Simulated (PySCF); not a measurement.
Molecule: SMILES C1CC2(C1)CC2, C6H10.

Molfile (atoms numbered from 1):
```
C6H10
     RDKit          3D

 16 17  0  0  0  0  0  0  0  0999 V2000
    1.7743   -0.2878   -0.0219 C   0  0  0  0  0  0  0  0  0  0  0  0
    0.6808   -0.4127    1.0622 C   0  0  0  0  0  0  0  0  0  0  0  0
   -0.3183    0.1110    0.0345 C   0  0  0  0  0  0  0  0  0  0  0  0
    0.8220    0.5980   -0.8555 C   0  0  0  0  0  0  0  0  0  0  0  0
   -1.5269   -0.6286   -0.4430 C   0  0  0  0  0  0  0  0  0  0  0  0
   -1.6706    0.7016    0.2462 C   0  0  0  0  0  0  0  0  0  0  0  0
    1.9707   -1.2511   -0.5153 H   0  0  0  0  0  0  0  0  0  0  0  0
    2.7371    0.1502    0.2797 H   0  0  0  0  0  0  0  0  0  0  0  0
    0.8314    0.2948    1.8935 H   0  0  0  0  0  0  0  0  0  0  0  0
    0.4932   -1.4138    1.4808 H   0  0  0  0  0  0  0  0  0  0  0  0
    1.0236    1.6730   -0.7205 H   0  0  0  0  0  0  0  0  0  0  0  0
    0.7446    0.3864   -1.9333 H   0  0  0  0  0  0  0  0  0  0  0  0
   -1.7101   -0.6730   -1.5211 H   0  0  0  0  0  0  0  0  0  0  0  0
   -1.8280   -1.5275    0.1037 H   0  0  0  0  0  0  0  0  0  0  0  0
   -1.9516    1.5685   -0.3596 H   0  0  0  0  0  0  0  0  0  0  0  0
   -2.0710    0.7150    1.2644 H   0  0  0  0  0  0  0  0  0  0  0  0
  1  2  1  0
  2  3  1  0
  3  4  1  0
  3  5  1  0
  5  6  1  0
  4  1  1  0
  6  3  1  0
  1  7  1  0
  1  8  1  0
  2  9  1  0
  2 10  1  0
  4 11  1  0
  4 12  1  0
  5 13  1  0
  5 14  1  0
  6 15  1  0
  6 16  1  0
M  END
```

Geometry PBE0-D3(BJ)/def2-SVP throughout; GIAO in PySCF 2.14.0 with density-fitted response routines, gas phase, one conformer, non-relativistic; equivalent atoms averaged; functional PBE0.

Problem. How do the absolute shieldings σ depend on the basis set? (ppm; last column core-seconds on shared hosts with different chips, so compare them loosely)

Solution. 
```csv
basis set,functions,C2/C4,C1,C3,C5/C6,H7/H8,H9/H10/H11/H12,H13/H14/H15/H16,core-s
STO-3G,40,201.6,206.4,208.1,217.5,31.19,31.23,32.09,3.1
6-31G,74,167.9,179.9,179.3,184.2,30.53,30.57,31.97,5.5
pcSseg-0,74,162.1,174.4,176.7,177.1,30.77,30.98,32.18,6.1
6-31G*,104,163.5,175.3,174.8,179.7,29.97,29.96,31.45,8.6
def2-SVP,134,164.9,177.1,176.1,180.2,29.60,29.60,31.08,10
cc-pVDZ,134,164.6,177.1,174.2,181.8,29.41,29.36,30.99,13
pcSseg-1,152,151.8,166.0,165.3,169.6,29.30,29.30,30.89,19
"6-311+G(2d,p)",222,154.4,168.4,165.6,172.4,29.51,29.50,31.15,23
aug-cc-pVDZ,228,163.3,176.6,173.3,181.3,29.33,29.33,30.98,32
def2-TZVP,246,153.8,168.0,165.9,172.3,29.47,29.46,31.08,26
IGLO-III,310,150.4,165.0,162.6,169.1,29.36,29.34,30.99,49
cc-pVTZ,320,154.6,168.6,166.4,172.7,29.28,29.27,30.91,53
```

Problem. Which nucleus moves most, in ppm?

Solution. C2/C4 (sp3 CH2 in a ring): from 150.4 ppm with IGLO-III to 201.6 ppm with STO-3G. The smallest spread is 1.29 ppm, at H13/H14/H15/H16. Proton shifts span only some 12 ppm, so a few tenths of a ppm matter as much there as several ppm in carbon.

Problem. Taking the largest basis, cc-pVTZ (320 functions), as the yardstick, rank the others by their worst heavy-atom deviation.

Solution. def2-TZVP 0.8 ppm (246 functions), 6-311+G(2d,p) 0.8 ppm (222 functions), pcSseg-1 3.1 ppm (152 functions), IGLO-III 4.2 ppm (310 functions), aug-cc-pVDZ 8.7 ppm (228 functions), 6-31G* 8.9 ppm (104 functions), cc-pVDZ 10.1 ppm (134 functions), pcSseg-0 10.2 ppm (74 functions), def2-SVP 10.3 ppm (134 functions), 6-31G 13.3 ppm (74 functions), STO-3G 47.1 ppm (40 functions).

A small basis that lands close on one nucleus may do so by chance; judge by the trend and by all nuclei.

Hardware for the timed runs behind this: one thread of Arm Neoverse V1 or Arm Neoverse V2 (where recorded). Some machines were shared with other jobs.
